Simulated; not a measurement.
Stretching the N1–H2 bond in NH2 (SMILES [NH2]) (multiplicity 2 held, fragments rigid). Energies count from the point at 1.028 Å.
Geometry at that point (charge 0, multiplicity 2):
```csv
atom,x (Å),y (Å),z (Å)
N,-0.0006,0.1419,0.0000
H,-0.8040,-0.5001,0.0000
H,0.8084,-0.4930,0.0000
```

Restricted levels (R-, RO-) in cc, def2 and unpolarised 6-31G sets keep to the state of the molecule at rest. U- levels take the lowest unrestricted solution at each point, which mixes spins at long bonds. Levels need not reach the same state.

Codes used: unnamed code (Gaussian basis) for Hartree–Fock, density functionals and correlated methods. Each number belongs to the level named beside it.

One of these levels gives 8.566 eV for the energy at R = 3.291 Å. Which one is it?
A. RO-PBE/cc-pVTZ
B. U-PBE/cc-pVTZ
C. U-HF/cc-pVTZ
D. RO-HF/cc-pVTZ

D, RO-HF/cc-pVTZ. The others give 2.845 (U-HF/cc-pVTZ), 5.972 (RO-PBE/cc-pVTZ), 4.296 (U-PBE/cc-pVTZ)

Doubts at one or more of the structures used: a restricted determinant that unrestricted orbitals would lower (RO-HF/cc-pVTZ, RO-PBE/cc-pVTZ); a spin-contaminated determinant (U-HF/cc-pVTZ, U-PBE/cc-pVTZ).

The program is a code for electronic structure.
